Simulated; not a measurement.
## What each rung costs, and what it gives

Saddle point of CH$_{2}$F$_{3}$, doublet (CHF₂ ([F][CH][F]) + HF → CF + HF + HF; bonds formed: F1–H5, F3–H6; bonds broken: F1–C2, C2–H6, F3–H5), PBE0-D4/def2-TZVP structure:

```
6
angstrom
F 0.3168 0.7218 -0.9626
C 0.2937 0.4698 0.8710
F -1.1335 -0.9481 -0.4504
F 1.5246 0.2832 1.1050
H -0.3936 -0.0303 -1.0205
H -0.6080 -0.4965 0.4576
```

Barriers are electronic and count from the start structure reached by relaxing down the imaginary mode. Spin–orbit coupling is left out.

Program: an electronic-structure code. Basis: as named in each row. Cores are frozen in the correlated methods; orbitals are unrestricted. B3LYP uses VWN-RPA correlation. Extrapolation: Hartree–Fock as exp(−7.88 √X), correlation as X^−2.97.

Times are rough, for one single point on 4 threads of a shared host (Arm Neoverse V1).

The estimate by CCSD(T) at an estimated basis limit (MP2 extrapolated from triple and quadruple zeta, plus CCSD(T) − MP2 in triple zeta) is 255.1 kJ/mol.

```tsv
method	basis	time (s)	barrier (kJ/mol)	method less estimate
HF	STO-3G	under 1	352.1	97.0
PBE-D4	STO-3G	under 1	73.1	-182.0
SPW92	def2-SVP	under 1	175.6	-79.5
B3LYP-D4	6-31G	under 1	201.2	-53.9
PBE-D4	def2-SVP	under 1	197.6	-57.4
SPW92	def2-TZVPP	under 1	185.3	-69.8
PBE0-D4	def2-SVP	under 1	237.1	-18.0
PBE-D4	def2-TZVPP	1	207.8	-47.3
BLYP-D4	def2-TZVPP	1	206.9	-48.2
PBE0-D4	def2-TZVPP	2	241.7	-13.4
B3LYP-D4	def2-TZVPP	2	233.8	-21.3
BHLYP-D4	def2-TZVPP	2	266.5	11.5
CAM-B3LYP-D4	def2-TZVPP	2	239.5	-15.6
r2SCAN-D4	def2-TZVPP	2	224.6	-30.5
PBE-QIDH	def2-TZVPP	2	261.5	6.4
RPA on PBE	def2-TZVPP	2	238.4	-16.7
B2PLYP	def2-TZVPP	3	243.9	-11.2
wB97M-V	def2-SVP	3	232.9	-22.1
r2SCAN0-D4	def2-TZVPP	3	250.1	-4.9
CCSD(T)	def2-SVP	3	265.2	10.1
B97M-V	def2-TZVPP	4	242.7	-12.4
wB97X-V	def2-TZVPP	5	245.1	-10.0
wB97M-V	def2-TZVPP	6	239.5	-15.5
MP2	def2-QZVPP	8	260.2	5.1
CCSD(T)	def2-TZVPP	83	253.6	-1.5
```

All methods are single points on the PBE0-D4 structures.

No T1 diagnostic of these runs exceeds 0.018. ⟨S²⟩ of the unrestricted Hartree–Fock references: 0.76 (a pure state has 0.75).

Labels in which every atom is bracketed show which atoms are joined, not bond orders.
